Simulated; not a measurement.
Volume per atom (Å³)

A. Au (fcc, Fm-3m)
B. W (bcc, Im-3m)

Plane-wave PAW calculations with the program, its default PAW set. Each column's cells are at rest at that level. Cells are local rest points, mostly with their start's symmetry.

| system | PBE | r2SCAN (own geometry) |
|---|---|---|
| A | 17.97 | ? |
| B | 16.14 | 15.91 |

Task: What belongs in the gaps?

Result: 
- A, r2SCAN (own geometry): 17.54
